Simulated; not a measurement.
Born–Oppenheimer molecular dynamics of C2H6Al (9 atoms, charge 0, multiplicity 2). It starts at the highest image of a converged band. Of that band: The profile has 2 maxima (images 3, 8) with wells between them (image 5): this band takes more than one step, which may be the mechanism or a detour left from its start path. Neighbouring images differ by up to 2.3 eV, so the band resolves the path poorly. A vibrational analysis at the climbing image gives one clearly imaginary mode, 918i cm⁻¹: a first-order saddle point.

These are results of UKS PBE0-D4/cc-pVDZ, not measurements.

```
ensemble                      : NVE (velocity Verlet)
time step                     : 0.5 fs
steps asked                   : 200
starting velocities drawn for : 100 K
seed                          : 11248
```

Frames 0.5 fs apart, positions in Å, forces in eV/Å.

Velocities at 55.0 fs (Å/ps):

```
C -1.14 -4.41 -3.79
Al 0.04 0.87 -2.07
C -0.20 -1.35 1.20
H 10.75 8.42 31.68
H 0.66 17.60 7.94
H 11.16 2.80 34.26
H -2.24 1.64 15.81
H -6.08 8.11 -0.61
H 0.56 6.75 -2.90
```

```xyz
9
Properties=species:S:1:pos:R:3:forces:R:3 time_fs=55.0 energy_less_start_eV=-0.111 T=224
C -1.112 0.782 -1.590 0.30 -0.13 0.22
Al 0.309 0.152 -0.558 -0.21 0.30 -0.45
C 0.635 -1.196 0.792 -1.02 0.25 0.75
H -0.258 2.002 1.349 -0.78 0.05 -0.34
H -1.135 1.362 -2.522 -0.14 0.14 -0.11
H 0.425 1.975 1.639 0.75 -0.05 0.31
H 0.336 -2.171 0.393 -0.25 -0.22 0.04
H 1.669 -1.270 1.059 1.09 -0.02 0.27
H 0.062 -0.959 1.732 0.26 -0.33 -0.68
9
Properties=species:S:1:pos:R:3:forces:R:3 time_fs=55.5 energy_less_start_eV=-0.113 T=226
C -1.113 0.780 -1.592 0.30 -0.10 0.18
Al 0.309 0.152 -0.559 -0.21 0.27 -0.43
C 0.635 -1.197 0.792 -1.05 0.37 0.71
H -0.253 2.006 1.364 -0.67 0.05 -0.29
H -1.135 1.371 -2.518 -0.14 0.11 -0.08
H 0.431 1.976 1.656 0.65 -0.05 0.27
H 0.334 -2.171 0.401 -0.27 -0.32 -0.01
H 1.668 -1.266 1.059 1.16 -0.03 0.29
H 0.063 -0.956 1.730 0.23 -0.31 -0.62
9
Properties=species:S:1:pos:R:3:forces:R:3 time_fs=56.0 energy_less_start_eV=-0.122 T=235
C -1.113 0.777 -1.594 0.29 -0.06 0.13
Al 0.309 0.153 -0.560 -0.20 0.24 -0.40
C 0.634 -1.198 0.793 -0.95 0.43 0.64
H -0.250 2.010 1.379 -0.45 0.04 -0.20
H -1.135 1.380 -2.514 -0.14 0.08 -0.04
H 0.439 1.977 1.674 0.42 -0.04 0.17
H 0.332 -2.171 0.409 -0.27 -0.39 -0.05
H 1.669 -1.262 1.059 1.12 -0.04 0.27
H 0.064 -0.953 1.726 0.18 -0.27 -0.52
9
Properties=species:S:1:pos:R:3:forces:R:3 time_fs=56.5 energy_less_start_eV=-0.132 T=247
C -1.114 0.775 -1.595 0.28 -0.02 0.07
Al 0.309 0.153 -0.561 -0.20 0.21 -0.38
C 0.634 -1.198 0.794 -0.72 0.45 0.54
H -0.249 2.015 1.393 -0.16 0.03 -0.08
H -1.135 1.389 -2.511 -0.13 0.04 0.02
H 0.448 1.978 1.693 0.13 -0.03 0.05
H 0.330 -2.172 0.416 -0.26 -0.42 -0.08
H 1.672 -1.259 1.061 0.96 -0.04 0.23
H 0.066 -0.952 1.721 0.10 -0.22 -0.37
9
Properties=species:S:1:pos:R:3:forces:R:3 time_fs=57.0 energy_less_start_eV=-0.141 T=256
C -1.114 0.773 -1.597 0.27 0.03 0.01
Al 0.309 0.154 -0.562 -0.19 0.19 -0.35
C 0.633 -1.198 0.795 -0.41 0.41 0.41
H -0.247 2.019 1.407 0.14 0.01 0.05
H -1.136 1.399 -2.507 -0.13 0.00 0.07
H 0.458 1.980 1.711 -0.17 -0.01 -0.08
H 0.326 -2.175 0.424 -0.23 -0.42 -0.09
H 1.678 -1.255 1.063 0.71 -0.05 0.17
H 0.068 -0.951 1.715 0.00 -0.16 -0.18
9
Properties=species:S:1:pos:R:3:forces:R:3 time_fs=57.5 energy_less_start_eV=-0.145 T=261
C -1.114 0.771 -1.599 0.26 0.09 -0.06
Al 0.309 0.154 -0.563 -0.17 0.15 -0.33
C 0.632 -1.199 0.796 -0.04 0.32 0.26
H -0.246 2.024 1.421 0.40 0.00 0.16
H -1.137 1.409 -2.503 -0.13 -0.05 0.13
H 0.467 1.981 1.730 -0.42 0.01 -0.19
H 0.322 -2.178 0.431 -0.19 -0.38 -0.09
H 1.686 -1.251 1.065 0.41 -0.05 0.09
H 0.070 -0.950 1.709 -0.11 -0.09 0.03
9
Properties=species:S:1:pos:R:3:forces:R:3 time_fs=58.0 energy_less_start_eV=-0.144 T=259
C -1.115 0.769 -1.601 0.25 0.14 -0.12
Al 0.309 0.155 -0.565 -0.16 0.12 -0.30
C 0.631 -1.199 0.797 0.33 0.20 0.09
H -0.243 2.028 1.436 0.58 -0.02 0.24
H -1.139 1.418 -2.499 -0.13 -0.09 0.18
H 0.475 1.982 1.748 -0.61 0.02 -0.27
H 0.318 -2.182 0.439 -0.13 -0.30 -0.08
H 1.695 -1.248 1.067 0.09 -0.05 0.02
H 0.071 -0.950 1.703 -0.22 -0.02 0.24
9
Properties=species:S:1:pos:R:3:forces:R:3 time_fs=58.5 energy_less_start_eV=-0.139 T=254
C -1.115 0.766 -1.603 0.24 0.18 -0.17
Al 0.309 0.155 -0.566 -0.15 0.09 -0.27
C 0.630 -1.199 0.799 0.68 0.06 -0.08
H -0.239 2.033 1.451 0.67 -0.03 0.29
H -1.141 1.427 -2.495 -0.13 -0.13 0.22
H 0.481 1.983 1.765 -0.70 0.03 -0.31
H 0.313 -2.186 0.446 -0.07 -0.19 -0.06
H 1.704 -1.244 1.070 -0.23 -0.06 -0.06
H 0.072 -0.949 1.697 -0.32 0.05 0.45
9
Properties=species:S:1:pos:R:3:forces:R:3 time_fs=59.0 energy_less_start_eV=-0.133 T=248
C -1.115 0.764 -1.605 0.22 0.21 -0.20
Al 0.309 0.156 -0.567 -0.14 0.06 -0.24
C 0.630 -1.199 0.800 0.97 -0.09 -0.23
H -0.233 2.038 1.467 0.67 -0.03 0.29
H -1.143 1.436 -2.490 -0.12 -0.16 0.24
H 0.486 1.984 1.782 -0.69 0.03 -0.31
H 0.308 -2.192 0.452 0.00 -0.07 -0.04
H 1.712 -1.241 1.073 -0.50 -0.07 -0.12
H 0.072 -0.949 1.692 -0.40 0.11 0.61
9
Properties=species:S:1:pos:R:3:forces:R:3 time_fs=59.5 energy_less_start_eV=-0.128 T=242
C -1.115 0.762 -1.606 0.21 0.24 -0.22
Al 0.309 0.157 -0.569 -0.13 0.03 -0.22
C 0.629 -1.200 0.801 1.17 -0.22 -0.33
H -0.226 2.042 1.483 0.57 -0.03 0.24
H -1.145 1.444 -2.484 -0.12 -0.18 0.25
H 0.489 1.985 1.798 -0.59 0.03 -0.27
H 0.303 -2.197 0.459 0.07 0.06 -0.01
H 1.719 -1.238 1.075 -0.73 -0.08 -0.17
H 0.072 -0.948 1.689 -0.45 0.15 0.72
9
Properties=species:S:1:pos:R:3:forces:R:3 time_fs=60.0 energy_less_start_eV=-0.125 T=239
C -1.115 0.760 -1.608 0.20 0.25 -0.22
Al 0.308 0.157 -0.570 -0.12 -0.01 -0.19
C 0.629 -1.200 0.802 1.27 -0.33 -0.38
H -0.217 2.046 1.500 0.38 -0.01 0.16
H -1.148 1.453 -2.478 -0.12 -0.18 0.25
H 0.491 1.987 1.813 -0.40 0.02 -0.19
H 0.299 -2.202 0.466 0.14 0.18 0.01
H 1.725 -1.235 1.076 -0.89 -0.09 -0.20
H 0.070 -0.947 1.688 -0.45 0.18 0.76
9
Properties=species:S:1:pos:R:3:forces:R:3 time_fs=60.5 energy_less_start_eV=-0.124 T=238
C -1.115 0.758 -1.610 0.19 0.25 -0.21
Al 0.308 0.158 -0.571 -0.11 -0.04 -0.16
C 0.629 -1.200 0.803 1.26 -0.40 -0.37
H -0.208 2.050 1.518 0.12 0.01 0.05
H -1.151 1.460 -2.471 -0.12 -0.17 0.23
H 0.492 1.988 1.827 -0.14 0.00 -0.07
H 0.294 -2.207 0.473 0.19 0.29 0.03
H 1.728 -1.232 1.078 -0.98 -0.11 -0.22
H 0.067 -0.945 1.688 -0.41 0.18 0.73
```

Of the whole run (100 fs, mean temperature of the second half 212 K): The conserved energy stayed within 0.097 meV per atom of its start (net change 0.022 meV per atom), so the integration is sound. The system heated up, since it started high on the potential surface and ran downhill. A run of 0.1 ps of so small a system gives no equilibrium averages.

Run time: 5 min on 2 threads of Intel(R) Xeon(R) Platinum 8488C (Sapphire Rapids), with other jobs on the host, peak memory 0.22 GiB.
